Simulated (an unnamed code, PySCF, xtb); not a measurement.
Dimer: CH4O (SMILES CO) (first 6 atoms) with CH4O (SMILES CO); geometry from B3LYP-D3(BJ)/def2-TZVP, rigid monomers moved along the line of their centres of mass till O2···H12 is 3.36 Å.
(charge 0, multiplicity 1):
```xyz
12

C      0.30473    -0.59284    -0.15163
O     -0.63316     0.23901     0.53497
H      0.06471    -1.65302    -0.03585
H      1.27615    -0.40582     0.30099
H      0.35465    -0.34186    -1.21450
H     -1.51249     0.08860     0.17306
C      0.63939     0.56345     5.42101
O     -0.05093    -0.46529     4.73826
H      1.54922     0.87655     4.89349
H      0.93067     0.17269     6.39637
H      0.01304     1.44962     5.58079
H     -0.30113    -0.13629     3.85995
```

Monomers are frozen at their geometry in the pair; levels with a basis set take the counterpoise correction.

Frozen-core correlation. Rows in 6-31G* carry no dispersion term and start afresh at each structure (6-31G* with six Cartesian d functions).

The values were computed with the unnamed code (Gaussian orbitals); PySCF for 6-31G* rows; xtb for the GFN methods. Values without a source in brackets are computed.

Problem. What interaction energy does GFN1-xTB give?

Solution. -49 meV

The unnamed code is an electronic-structure program.
